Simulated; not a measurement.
Reading a saddle point

A first-order saddle point of C$_{3}$H$_{7}$F, closed shell, PBE0-D4/def2-TZVP, with one imaginary mode of 1657i cm⁻¹:

| atom | x (Å) | y (Å) | z (Å) |
| --- | --- | --- | --- |
| F1 | -1.7896 | 0.6077 | 0.0385 |
| C2 | -0.0770 | -0.2179 | -0.4298 |
| H3 | -0.5367 | -0.7048 | -1.2828 |
| C4 | 0.1303 | -1.0427 | 0.7773 |
| C5 | 0.5106 | 1.0418 | -0.6087 |
| H6 | 1.2089 | 1.3931 | 0.1433 |
| H7 | 0.6403 | 1.4172 | -1.6167 |
| H8 | -0.7102 | 1.2905 | -0.2404 |
| H9 | 0.3562 | -0.4222 | 1.6445 |
| H10 | -0.7298 | -1.6744 | 0.9888 |
| H11 | 0.9970 | -1.6883 | 0.5859 |

Computed with an electronic-structure code (basis: def2-TZVPP and def2-QZVPP); correlated methods freeze the cores. Extrapolation: Hartree–Fock as exp(−7.88 √X), correlation as X^−2.97.

Task: Which contacts change along the imaginary mode, and what lies on either side? (A judgement: the text doesn't fix the answer.)

Result: By the calculation: The step is C₃H₇F (CC(C)F) → C₃H₆ (C=CC) + HF, with the molecules in contact on both sides. Shortening one way: F1–H8; lengthening the same way: F1–C2, C5–H8.
```tsv
pair	one side (Å)	saddle (Å)	other side (Å)
F1–H8	2.65	1.31	0.94
F1–C2	1.40	1.96	3.05
C5–H8	1.09	1.30	2.13
```

Task: Which side is lower, and how far does the saddle lie above each? (Judge from chemistry; the value comes from the calculation.)

Result: The calculation gives: The side with F1–C2, C5–H8 short is lower by 50.7 kJ/mol; the saddle lies 254.2 kJ/mol above it and 203.4 kJ/mol above the other (CCSD(T) at an estimated basis limit (MP2 extrapolated from triple and quadruple zeta, plus CCSD(T) − MP2 in triple zeta); electronic energies).

No T1 diagnostic of these runs exceeds 0.019.

For scale, one of the runs: CCSD(T)/def2-TZVPP, 222 basis functions, launched by `dft run in.yaml --threads 4 --pin off --events-out ev --progress --plain --max-ram 9574MiB`. The run took 23 s on 4 CPU threads of an Intel Xeon 6975P-C (shared host), with 4.2 GiB of host memory at its peak.
